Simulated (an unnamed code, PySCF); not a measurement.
Wanted: the gas-phase enthalpy of formation of CCCO at 298 K. Reaction (SMILES): CCCO + 2 C (CH4) → 2 CC (C2H6) + CO (CH4O); bond separation energy.

Structures are relaxed separately at B3LYP-D3(BJ)/def2-TZVP in the unnamed code, one conformer each, not searched for the lowest. Valence correlation only, unless marked. Open shells are spin-unrestricted. Spin-orbit coupling is left out. No relativistic terms. CBS marks a two-point X^-3 extrapolation of the correlation energy; Hartree-Fock from the larger set. The bracket is a focal-point correction in the basis named. Thermal terms are rigid-rotor harmonic-oscillator values from B3LYP-D3(BJ) frequencies (PySCF) at 298.15 K and 1 atm. 1 Eh = 627.5095 kcal/mol. PBE is always shown; the other two functionals were drawn at random. The atomisation route leaves out scalar relativity and anharmonic zero-point terms, the atoms' spin-orbit terms, and in the frozen-core level the core correlation. Atomic data: G2/97 table in ASE.

Tabulated enthalpies of formation of the partners: C (CH4) -17.8 kcal/mol, ATcT 1.112; CC (C2H6) -20.0 kcal/mol, ATcT 1.112; CO (CH4O) -48.0 kcal/mol, ATcT 1.112. G2/97 and CRC values are older and not checked against later work.

| level | computed ΔH of the reaction (kcal/mol) | ΔHf by atomisation and measured atoms (kcal/mol) |
|---|---|---|
| PBE/def2-TZVPD (unnamed code) | 6.8 | -73.8 |
| r2SCAN-D4/def2-TZVPD (unnamed code + dftd4) | 8.2 | -58.8 |
| wB97M-V/def2-TZVPD (unnamed code) | 7.9 | -60.1 |
| RI-MP2/CBS(cc-pVTZ,cc-pVQZ)+[CCSD(T)-MP2]/cc-pVTZ (unnamed code) | 8.2 | -61.1 |

Problem. Derive ΔHf from the reaction at each level, and compare how far the levels part by the two routes.

Solution. 
The partners sum to -52.4 kcal/mol (products minus other reactants), so ΔHf = (-52.4 - ΔH):
- PBE/def2-TZVPD: -59.2; errors +1.8 by the reaction, -12.8 by atomisation
- r2SCAN-D4/def2-TZVPD: -60.6; errors +0.4 by the reaction, +2.2 by atomisation
- wB97M-V/def2-TZVPD: -60.3; errors +0.7 by the reaction, +0.9 by atomisation
- RI-MP2/CBS(cc-pVTZ,cc-pVQZ)+[CCSD(T)-MP2]/cc-pVTZ: -60.6; errors +0.4 by the reaction, -0.1 by atomisation
All levels span 1.4 kcal/mol by the reaction and 15.0 by atomisation; without PBE they span 0.3 and 2.3. The errors are against the measured -61.0 kcal/mol (CRC Handbook).
